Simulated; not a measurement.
# SiH2O (oxosilane): CCSDT/STO-3G

What is the vertical ionisation energy of SiH2O (oxosilane) at CCSDT/STO-3G? 

The calculation is run with an electronic-structure code.

61 further runs of the same task are left out: 9 that didn't finish, 52 set aside as unsound or not needed.

## (1) The structure to begin with

The species is SiH2O (4 atoms), meant as a singlet with charge 0. SMILES: `O=[SiH2]`. The shape is that of a PBE0-D4/def2-TZVP optimisation.

Bond lengths: O1–Si2 1.516 Å, Si2–H3 1.485 Å, Si2–H4 1.486 Å. Angles: O1–Si2–H3 124.0°, O1–Si2–H4 124.0°, H3–Si2–H4 111.9°.

## (2) A single-point energy at CCSDT/STO-3G

Input file job.yaml:

```yaml
crystal:
  periodic: [false, false, false]
  atoms:
    - {symbol: O, position_ang: [-0.283200, 0.413500, 1.469500]}
    - {symbol: Si, position_ang: [-0.006700, 0.009800, 0.034900]}
    - {symbol: H, position_ang: [0.439900, -1.346000, -0.376200]}
    - {symbol: H, position_ang: [-0.150000, 0.922700, -1.128300]}
basis:
  gaussian:
    orbitals: STO-3G
correlation:
  method: ccsdt
  frozen_orbitals: {H: 0, O: 1, Si: 5}
accuracy: high
scf:
  omitted_lower_state_checks: [cluster_reference, increment]
```

The run is started by

```
dft run job.yaml --threads 1 --pin off --max-ram 2610MiB --events-out events.jsonl --progress --plain --runs-dir runs
```

The program printed:

```text
Warning: RAYON_NUM_THREADS=1 ignored (pool sized by the plan → 1); use --threads N
Functional definition: HF
  name "HF"
  exchange = exact_x
  correlation = 0
these checks for a lower state are left out or cut short: cluster_reference, increment
267 factors; integrals over basis functions are off by at most 2.6e-8 eV
mean field evaluation 1: about -9804.6042 eV, gradient 3.3e1 eV
mean field evaluation 2: about -9804.6174 eV, gradient 3.3e1 eV
mean field evaluation 4: about -9809.8309 eV, gradient 2.8e0 eV
mean field evaluation 8: about -9809.8870 eV, gradient 2.5e-2 eV
mean field -9809.88397807 eV, -360.5065868158 hartree, gradient 4.3e-8 eV, S^2 0.000000; 0 other end points of the search recorded, 0 dependent functions left out; unrestricted orbitals would lower it
6 core orbitals not correlated: weight in the atoms' cores, before any rotation towards them, 1.000 or more for the frozen orbitals, at most 0.000 for the correlated occupied ones
reference -9809.88397807 eV, -360.5065868158 hartree; 6, 6 occupied and 4, 4 virtual orbitals, 267 factors
second order -3.25968264 eV of doubles, -0.00000000 eV of singles
cycle   1  -3.39488078 eV  change   -1.4e-1 eV  update   1.3e-1
cycle   2  -3.77336300 eV  change   -3.8e-1 eV  update   7.9e-2
cycle   3  -3.98618208 eV  change   -2.1e-1 eV  update   2.6e-2
cycle   4  -4.00942347 eV  change   -2.3e-2 eV  update   8.8e-3
cycle   5  -4.00933761 eV  change    8.6e-5 eV  update   3.7e-3
cycle   6  -4.00899219 eV  change    3.5e-4 eV  update   1.6e-3
cycle   7  -4.00882108 eV  change    1.7e-4 eV  update   5.7e-4
cycle   8  -4.00846815 eV  change    3.5e-4 eV  update   1.8e-4
cycle   9  -4.00842319 eV  change    4.5e-5 eV  update   8.4e-5
cycle  10  -4.00847188 eV  change   -4.9e-5 eV  update   3.0e-5
cycle  11  -4.00845790 eV  change    1.4e-5 eV  update   1.0e-5
cycle  12  -4.00846824 eV  change   -1.0e-5 eV  update   4.7e-6
cycle  13  -4.00846480 eV  change    3.4e-6 eV  update   1.9e-6
cycle  14  -4.00846384 eV  change    9.7e-7 eV  update   7.3e-7
cycle  15  -4.00846386 eV  change   -2.4e-8 eV  update   2.6e-7
cycle  16  -4.00846364 eV  change    2.3e-7 eV  update   1.1e-7
cycle  17  -4.00846368 eV  change   -4.2e-8 eV  update   6.1e-8
cycle  18  -4.00846371 eV  change   -2.8e-8 eV  update   1.1e-7
cycle  19  -4.00846349 eV  change    2.2e-7 eV  update   1.2e-7
cycle  20  -4.00846340 eV  change    9.1e-8 eV  update   5.1e-8
cycle  21  -4.00846335 eV  change    4.7e-8 eV  update   2.4e-8
cycle  22  -4.00846333 eV  change    1.5e-8 eV  update   1.3e-8
cycle  23  -4.00846333 eV  change    2.6e-9 eV  update   1.2e-8
cycle  24  -4.00846333 eV  change   4.4e-10 eV  update   1.2e-8
cycle  25  -4.00846333 eV  change   1.5e-10 eV  update   1.2e-8
cycle  26  -4.00846333 eV  change   6.4e-10 eV  update   1.1e-8
cycle  27  -4.00846338 eV  change   -5.0e-8 eV  update   1.1e-8
cycle  28  -4.00846340 eV  change   -1.6e-8 eV  update   5.1e-9
cycle  29  -4.00846341 eV  change   -1.0e-8 eV  update   2.4e-9
cycle  30  -4.00846341 eV  change    1.3e-9 eV  update  9.9e-10
cycle  31  -4.00846340 eV  change   2.4e-10 eV  update  4.9e-10
Total energy: -9813.89244147 eV, -360.6538951289 hartree
Checks for a lower state left out: cluster_reference, increment
```

It took 0.18 s on 1 thread of Arm Neoverse V1, shared host.

## (3) The doublet cation at the same level

Input file run.yaml:

```yaml
basis:
  gaussian: {orbitals: STO-3G}
crystal:
  periodic: [false, false, false]
  atoms:
    - {symbol: O, position_ang: [-0.283200, 0.413500, 1.469500]}
    - {symbol: Si, position_ang: [-0.006700, 0.009800, 0.034900]}
    - {symbol: H, position_ang: [0.439900, -1.346000, -0.376200]}
    - {symbol: H, position_ang: [-0.150000, 0.922700, -1.128300]}
total_charge: 1
magnetization: {spin_polarized: true, initial_magnetization: 1}
correlation: {method: ccsdt, frozen_orbitals: {H: 0, O: 1, Si: 5}}
accuracy: high
scf: {omitted_lower_state_checks: [cluster_reference, increment]}
```

The run is started by

```
dft run run.yaml --threads 1 --pin off --max-ram 2610MiB --events-out events.jsonl --progress --plain --runs-dir runs
```

The program printed:

```text
Warning: RAYON_NUM_THREADS=1 ignored (pool sized by the plan → 1); use --threads N
[... 4 set-up lines as earlier in the session ...]
these checks for a lower state are left out or cut short: cluster_reference, increment
267 factors; integrals over basis functions are off by at most 2.6e-8 eV
mean field evaluation 1: about -9789.0203 eV, gradient 3.4e1 eV
mean field evaluation 2: about -9789.0315 eV, gradient 3.4e1 eV
mean field evaluation 4: about -9802.8494 eV, gradient 1.3e1 eV
mean field evaluation 8: about -9805.2264 eV, gradient 3.7e-1 eV
mean field evaluation 16: about -9804.5718 eV, gradient 2.3e0 eV
mean field evaluation 32: about -9798.0504 eV, gradient 7.3e0 eV
mean field -9805.22454950 eV, -360.3353559742 hartree, gradient 7.1e-8 eV, S^2 0.770766; 4 other end points of the search recorded, 0 dependent functions left out
6 core orbitals not correlated: weight in the atoms' cores, before any rotation towards them, 1.000 or more for the frozen orbitals, at most 0.000 for the correlated occupied ones
reference -9805.22454950 eV, -360.3353559742 hartree; 6, 5 occupied and 4, 5 virtual orbitals, 267 factors
second order -1.74042988 eV of doubles, -0.00000000 eV of singles
cycle   1  -2.04121215 eV  change   -3.0e-1 eV  update   9.7e-2
cycle   2  -2.32831583 eV  change   -2.9e-1 eV  update   4.7e-2
cycle   3  -2.54363251 eV  change   -2.2e-1 eV  update   3.3e-2
cycle   4  -2.58228636 eV  change   -3.9e-2 eV  update   1.5e-2
cycle   5  -2.59809631 eV  change   -1.6e-2 eV  update   9.0e-3
cycle   6  -2.61001882 eV  change   -1.2e-2 eV  update   4.9e-3
cycle   7  -2.61371737 eV  change   -3.7e-3 eV  update   2.4e-3
cycle   8  -2.61440628 eV  change   -6.9e-4 eV  update   1.0e-3
cycle   9  -2.61536157 eV  change   -9.6e-4 eV  update   5.2e-4
cycle  10  -2.61583408 eV  change   -4.7e-4 eV  update   3.3e-4
cycle  11  -2.61584930 eV  change   -1.5e-5 eV  update   2.1e-4
cycle  12  -2.61587728 eV  change   -2.8e-5 eV  update   1.1e-4
cycle  13  -2.61580273 eV  change    7.5e-5 eV  update   5.7e-5
cycle  14  -2.61583961 eV  change   -3.7e-5 eV  update   2.9e-5
cycle  15  -2.61586876 eV  change   -2.9e-5 eV  update   1.6e-5
cycle  16  -2.61587134 eV  change   -2.6e-6 eV  update   8.9e-6
cycle  17  -2.61587029 eV  change    1.0e-6 eV  update   5.2e-6
cycle  18  -2.61586558 eV  change    4.7e-6 eV  update   2.6e-6
cycle  19  -2.61586363 eV  change    2.0e-6 eV  update   1.3e-6
cycle  20  -2.61586461 eV  change   -9.7e-7 eV  update   7.2e-7
cycle  21  -2.61586550 eV  change   -8.9e-7 eV  update   3.8e-7
cycle  22  -2.61586626 eV  change   -7.6e-7 eV  update   2.2e-7
cycle  23  -2.61586649 eV  change   -2.3e-7 eV  update   1.1e-7
cycle  24  -2.61586663 eV  change   -1.4e-7 eV  update   6.4e-8
cycle  25  -2.61586665 eV  change   -2.3e-8 eV  update   4.0e-8
cycle  26  -2.61586629 eV  change    3.7e-7 eV  update   9.5e-8
cycle  27  -2.61586598 eV  change    3.0e-7 eV  update   5.4e-8
cycle  28  -2.61586593 eV  change    4.8e-8 eV  update   2.2e-8
cycle  29  -2.61586592 eV  change    1.0e-8 eV  update   1.3e-8
cycle  30  -2.61586591 eV  change    1.3e-8 eV  update   8.3e-9
cycle  31  -2.61586591 eV  change    1.9e-9 eV  update   3.4e-9
cycle  32  -2.61586590 eV  change    3.4e-9 eV  update   2.1e-9
cycle  33  -2.61586590 eV  change    2.4e-9 eV  update   1.3e-9
cycle  34  -2.61586590 eV  change  -9.8e-10 eV  update  5.3e-10
Total energy: -9807.84041540 eV, -360.4314872730 hartree
Checks for a lower state left out: cluster_reference, increment
```

It took 0.52 s on 1 thread of Arm Neoverse V1, shared host.

## (4) Summary of results

At CCSDT/STO-3G, 6 core orbitals frozen:

```
                                                   quantity          value
                                singlet SiH2O: total energy  -360.65390 Eh
 singlet SiH2O: correlation energy (6 core orbitals frozen)     -147.3 mEh
                               singlet SiH2O: T1 diagnostic          0.019
                               doublet cation: total energy  -360.43149 Eh
doublet cation: correlation energy (6 core orbitals frozen)      -96.1 mEh
          doublet cation: ⟨S²⟩ of the reference determinant          0.771
                              doublet cation: T1 diagnostic          0.036
         vertical ionisation energy (to the doublet cation)       6.052 eV
```

**Reading.** Removing an electron at fixed nuclei costs 6.05 eV (584 kJ/mol). In a minimal basis such a difference can be off by several eV, whatever the method. The restricted solution (singlet SiH2O) is unstable to spin breaking: an unrestricted one lies lower.
